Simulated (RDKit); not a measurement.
# C2H2ClN (SMILES ClC1=CN1) at 3 levels

Aim: a comparison of 3 runs (MMFF94, UFF, extended Hückel) of C2H2ClN. 

The calculation is run with RDKit 2026.09.1.

2 further runs of the same task are left out: 2 set aside as unsound or not needed.

**1. Starting point**

The species is C2H2ClN (6 atoms), meant as a singlet with charge 0. As SMILES, `ClC1=CN1`. Geometry: relaxed at PBE0-D4/def2-TZVP.

Bond lengths: Cl1–C2 1.663 Å, C2–C3 1.270 Å, C2–N4 1.461 Å, C3–N4 1.544 Å, C3–H5 1.072 Å, N4–H6 1.025 Å. Angles: Cl1–C2–C3 154.1°, Cl1–C2–N4 137.1°, C3–C2–N4 68.4°, C2–C3–N4 61.7°, C2–N4–C3 49.9°, C2–C3–H5 158.9°, N4–C3–H5 137.7°, C2–N4–H6 107.8°, C3–N4–H6 107.7°.

**2. A single-point energy at MMFF94 (run 1)**

Contents of mol.xyz:

```xyz
6

Cl     0.076100     2.193100     0.577300
C      0.049200     0.568500     0.225000
C      0.497800    -0.618700     0.274500
N     -0.896100    -0.388000    -0.347100
H      1.098300    -1.449000     0.589600
H     -0.783100    -0.370000    -1.365500
```

Contents of run.py:

```python
import json
import numpy as np
from rdkit import Chem
from rdkit.Chem import AllChem
from rdkit.Chem import rdDetermineBonds

molecule = Chem.MolFromXYZFile("mol.xyz")
rdDetermineBonds.DetermineBonds(molecule, charge=0)
print("perceived SMILES:", Chem.MolToSmiles(Chem.RemoveHs(molecule)))
symbols = [a.GetSymbol() for a in molecule.GetAtoms()]
start = molecule.GetConformer().GetPositions().copy()

props = AllChem.MMFFGetMoleculeProperties(molecule, mmffVariant="MMFF94")
ff = AllChem.MMFFGetMoleculeForceField(molecule, props)
e = ff.CalcEnergy()
g = np.array(ff.CalcGrad()).reshape(-1, 3)
print(f"MMFF94 energy {e:.5f} kcal/mol, gradient norm {np.linalg.norm(g):.4f} kcal/mol/angstrom")
print("atom  type  charge   gradient")
for i, a in enumerate(symbols):
    print(f"{a:<2}{i + 1:<3} {props.GetMMFFAtomType(i):4d} {props.GetMMFFPartialCharge(i):8.4f}  " + " ".join(f"{c:9.4f}" for c in g[i]))
names = ["Bond", "Angle", "StretchBend", "Oop", "Torsion", "VdW", "Ele"]
terms = []
for name in names:
    for other in names:
        getattr(props, f"SetMMFF{other}Term")(other == name)
    terms.append(AllChem.MMFFGetMoleculeForceField(molecule, props).CalcEnergy())
    print(f"{name:<12} {terms[-1]:11.5f} kcal/mol")
json.dump(dict(symbols=symbols, start=start.tolist(), energy=e, gradient=g.tolist(), charges_other=[props.GetMMFFPartialCharge(i) for i in range(len(symbols))], atom_types=[str(props.GetMMFFAtomType(i)) for i in range(len(symbols))], energy_term_names=names, energy_terms=terms), open("results.json", "w"))
```

On the command line:

```
python run.py
```

Output:

```text
perceived SMILES: ClC1=CN1
MMFF94 energy 79.12085 kcal/mol, gradient norm 188.3584 kcal/mol/angstrom
atom  type  charge   gradient
Cl1     12  -0.1400     7.7591   40.9371    6.3638
C 2      2   0.2400    33.0457  -15.1228   38.9341
C 3      2  -0.0500    92.0914   20.6087   -4.0302
N 4     40  -0.6000  -129.0766  -37.4059  -57.9826
H 5      5   0.1500    -5.3295   -9.1100   19.9478
H 6     28   0.4000     1.5099    0.0929   -3.2329
Bond            16.69659 kcal/mol
Angle           50.19551 kcal/mol
StretchBend     -2.76675 kcal/mol
Oop             -0.91162 kcal/mol
Torsion         16.45289 kcal/mol
VdW             -0.08505 kcal/mol
Ele             -0.46071 kcal/mol
```

Run time: 0.3 s. Hardware: 1 thread of AMD EPYC 7R43 (Zen 3), shared host.

**3. A single-point energy at UFF (run 2)**

Contents of mol.sdf:

```

     RDKit          3D

  6  6  0  0  0  0  0  0  0  0999 V2000
    0.0761    2.1931    0.5773 Cl  0  0  0  0  0  0  0  0  0  0  0  0
    0.0492    0.5685    0.2250 C   0  0  0  0  0  0  0  0  0  0  0  0
    0.4978   -0.6187    0.2745 C   0  0  0  0  0  0  0  0  0  0  0  0
   -0.8961   -0.3880   -0.3471 N   0  0  0  0  0  0  0  0  0  0  0  0
    1.0983   -1.4490    0.5896 H   0  0  0  0  0  0  0  0  0  0  0  0
   -0.7831   -0.3700   -1.3655 H   0  0  0  0  0  0  0  0  0  0  0  0
  2  1  1  0
  3  2  2  0
  4  3  1  0
  4  2  1  0
  5  3  1  0
  6  4  1  0
M  END
$$$$
```

Contents of run.py:

```python
import json
import numpy as np
from rdkit import Chem
from rdkit.Chem import AllChem

molecule = Chem.MolFromMolFile("mol.sdf", removeHs=False)
symbols = [a.GetSymbol() for a in molecule.GetAtoms()]
start = molecule.GetConformer().GetPositions().copy()

ff = AllChem.UFFGetMoleculeForceField(molecule)
e = ff.CalcEnergy()
g = np.array(ff.CalcGrad()).reshape(-1, 3)
print(f"UFF energy {e:.5f} kcal/mol, gradient norm {np.linalg.norm(g):.4f} kcal/mol/angstrom")
json.dump(dict(symbols=symbols, start=start.tolist(), energy=e, gradient=g.tolist()), open("results.json", "w"))
```

On the command line:

```
python run.py
```

Output:

```text
UFF energy 176.02448 kcal/mol, gradient norm 1065.0021 kcal/mol/angstrom
```

Wall time 0.28 s (1 thread of AMD EPYC 7R43 (Zen 3), shared host).

**4. The charge distribution at extended Hückel (run 3)**

mol.xyz is that of step 2.

Contents of job.py:

```python
import json
import numpy as np
from rdkit import Chem
from rdkit.Chem import AllChem
from rdkit.Chem import rdDetermineBonds
from rdkit.Chem import rdEHTTools

m = Chem.MolFromXYZFile("mol.xyz")
symbols = [a.GetSymbol() for a in m.GetAtoms()]
start = m.GetConformer().GetPositions().copy()

ok, res = rdEHTTools.RunMol(m, keepOverlapAndHamiltonianMatrices=True)
if not ok:
    raise RuntimeError("the extended Hueckel run failed")
eps = np.array(res.GetOrbitalEnergies())
nel = res.numElectrons
homo = (nel + 1) // 2 - 1
print(f"{res.numOrbitals} orbitals, {nel} valence electrons, sum of one-electron energies {res.totalEnergy:.4f} eV")
for i in range(max(0, homo - 3), min(len(eps), homo + 6)):
    print(f"{i + 1:4d} {eps[i]:10.4f} eV", "(HOMO)" if i == homo else "(LUMO)" if i == homo + 1 else "")
q = np.array(res.GetAtomicCharges())
print("Mulliken charges:", " ".join(f"{a}{i + 1}={c:+.3f}" for i, (a, c) in enumerate(zip(symbols, q))))
op = res.GetReducedOverlapPopulationMatrix()
pairs = [(k, i, op[i * (i + 1) // 2 + k]) for i in range(len(symbols)) for k in range(i) if abs(op[i * (i + 1) // 2 + k]) > 0.1]
print("reduced overlap populations above 0.1")
for k, i, p in pairs:
    print(f"  {symbols[k]}{k + 1}-{symbols[i]}{i + 1} {p:7.3f}")
json.dump(dict(symbols=symbols, start=start.tolist(), energy=res.totalEnergy * 23.060548, homo=eps[homo], lumo=eps[homo + 1] if homo + 1 < len(eps) else None, orbital_energies=eps.round(4).tolist(), charges_mulliken=q.tolist(), bond_orders=[[k + 1, i + 1, round(p, 4)] for k, i, p in pairs], nel=nel), open("results.json", "w"))
```

On the command line:

```
python job.py
```

Output:

```text
18 orbitals, 22 valence electrons, sum of one-electron energies -398.1706 eV
   8   -14.2740 eV
   9   -13.8481 eV
  10   -12.9042 eV
  11   -11.5084 eV (HOMO)
  12    -6.7419 eV (LUMO)
  13    -4.0901 eV
  14     1.4660 eV
  15    13.0882 eV
  16    16.8068 eV
Mulliken charges: Cl1=+0.066 C2=+0.633 C3=-0.163 N4=-0.876 H5=+0.102 H6=+0.237
reduced overlap populations above 0.1
  Cl1-C2   0.888
  Cl1-C3  -0.110
  C2-C3   1.308
  C2-N4   0.500
  C3-N4   0.381
  C3-H5   0.783
  N4-H6   0.736
```

It took 0.3 s on 1 thread of AMD EPYC 7R43 (Zen 3), shared host.

Atomic charges (e):

```tsv
atom	Mulliken
Cl1	+0.066
C2	+0.633
C3	-0.163
N4	-0.876
H5	+0.102
H6	+0.237
```

**5. All runs side by side**

```tsv
run	level	task	energy (Eh)	largest force (eV/Å)	wall time
1	MMFF94	energy	0.126087	6.347	0.3 s
2	UFF	energy	0.280513	33.525	0.28 s
3	extended Hückel	properties	-14.632498	–	0.3 s
```

**6. What came out**

```
                      quantity         value
run 3: sum of orbital energies  -14.63250 Eh
            run 3: HOMO energy     -11.51 eV
            run 3: LUMO energy      -6.74 eV
          run 3: HOMO–LUMO gap       4.77 eV
```

What this shows: Force-field and semi-empirical energies have zeros of their own, so their totals don't compare. All runs together took 0.88 s, the longest 0.3 s.
